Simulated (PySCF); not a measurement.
Compound: borole, C4H5B.
SMILES with atom numbers: `[BH:1]1[CH:2]=[CH:3][CH:4]=[CH:5]1` (hydrogens: H6 on B1; H7 on C2; H8 on C3; H9 on C4; H10 on C5)

Theory: PySCF 2.14.0, PBE0-D3(BJ)/def2-TZVP geometry optimisation, gas phase.

(1) List the bond lengths, angles and torsions at this level.

Results:

(1) 
```json
{"bond": "B1–C2, B1–C5", "length (Å)": "1.577"}
{"bond": "C2=C3, C4=C5", "length (Å)": "1.337"}
{"bond": "C3–C4", "length (Å)": "1.509"}
{"bond": "B1–H6", "length (Å)": "1.194"}
{"bond": "C2–H7, C5–H10", "length (Å)": "1.082"}
{"bond": "C3–H8, C4–H9", "length (Å)": "1.086"}
```

Bonds in one row agree within 0.01 Å and their mean is given. A selection of angles:
```json
{"angle": "C2–B1–C5", "degrees": "104.8"}
{"angle": "C2–B1–H6", "degrees": "127.7"}
{"angle": "B1–C2–C3", "degrees": "105.8"}
{"angle": "B1–C2–H7", "degrees": "130.5"}
{"angle": "C3–C2–H7", "degrees": "123.7"}
{"angle": "C2–C3–C4", "degrees": "111.8"}
{"angle": "C2–C3–H8", "degrees": "126.5"}
{"angle": "C4–C3–H8", "degrees": "121.7"}
{"angle": "C5–C4–H9", "degrees": "126.5"}
```

Dihedral angles: C5–B1–C2–C3 1° (synperiplanar); B1–C2–C3–C4 0° (synperiplanar); C2–C3–C4–C5 0° (synperiplanar); C3–C4–C5–B1 1° (synperiplanar); C2–B1–C5–C4 -1° (synperiplanar).

The C–C distances run from 1.337 Å (C4=C5, drawn double) to 1.509 Å (C3–C4, drawn single), a spread of 0.172 Å. The 5-membered ring B1–C2–C3–C4–C5 has internal angles of 104.8° to 111.8°; it is planar, 0.00 Å rms from its mean plane, widest ring torsion 1°. B1 (ring boron) is planar (angles 127.7°, 127.5° and 104.8°, sum 360.0°, 0.01 Å off the plane of its three neighbours). The 5 heavy atoms lie in one plane (0.004 Å rms).

Not checked by PBE0-D3(BJ)/def2-TZVP frequencies.

Hardware: one thread, Intel Xeon Platinum 8488C (x86_64), no GPU (shared host). Cost: 47 s of wall time, 0.83 GiB resident at most. This is the geometry optimisation.
